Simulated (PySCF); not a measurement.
Gas-phase reaction: 4 Al(CH₃)₃ = 4 AlH(CH₃)₂ + C₄H₈ (1-butene)

Energies from PySCF, thermal terms from the rigid-rotor harmonic-oscillator model, ideal gas at 1 bar. † marks an energy on the PBE0/def2-TZVP geometry and frequencies; other levels use their own. All species are closed-shell singlets. AlH(CH₃)₂: computed as isolated molecules; such fragments, hydroxides, amides, oligomers or adducts are transient or little studied in the gas.

r2SCAN/def2-TZVP† gives ΔH°(298 K) = 267 kJ.

### Question
What do PBE0/def2-TZVP, BLYP/def2-TZVP†, PBE/def2-TZVP† give?

### Answer
PBE0/def2-TZVP: 257 kJ; BLYP/def2-TZVP†: 224 kJ; PBE/def2-TZVP†: 253 kJ. For scale, ΔH°(298 K) is 267 kJ at this level, 256 kJ at ωB97M-V/def2-TZVP†, and runs from 185 to 276 kJ over the 18 levels computed.
